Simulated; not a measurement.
Input for the program: R-BLYP/def2-TZVPPD on H2O (SMILES O) with ghost functions. Files ending in .json are basis or fitting sets from the Basis Set Exchange.

Input:
```yaml
crystal:
  periodic: [false, false, false]
  atoms:
    - {symbol: O, position_ang: [0.26315868, -0.07788423, -0.54251780]}
    - {symbol: H, position_ang: [0.12421123, 0.00005789, 0.41181916]}
    - {symbol: H, position_ang: [1.14486876, 0.27479035, -0.69841306]}
basis:
  gaussian:
    orbitals: def2-TZVPPD.json
    ghost_atoms:
      - {symbol: P, position_ang: [-0.46235262, 0.14106042, 2.92313964]}
      - {symbol: H, position_ang: [0.17336474, -0.57601463, 3.96558012]}
      - {symbol: H, position_ang: [-0.58983258, 1.33636335, 3.67149676]}
      - {symbol: H, position_ang: [-1.75985579, -0.32805450, 3.23948964]}
hamiltonian:
  xc: {name: BLYP}
scf: {lower_state_search: off}
```

The head of its log:

```
WARN dft: RAYON_NUM_THREADS=2 ignored (pool sized by the plan → 2); use --threads N
Functional definition: BLYP
these checks for a lower state are left out or cut short: stability, starts, cluster_reference, orbital_swaps, neighbouring_geometries, increment
integrals: 0.06 GiB planned
769 factors; their error is unknown
mean field: 0.50 GiB planned
mean field evaluation 1: about -2074.1905 eV, gradient 6.3e1 eV
mean field evaluation 2: about -2037.0049 eV, gradient 1.4e2 eV
```

What total energy does the run end on?

-76.4525 hartree.
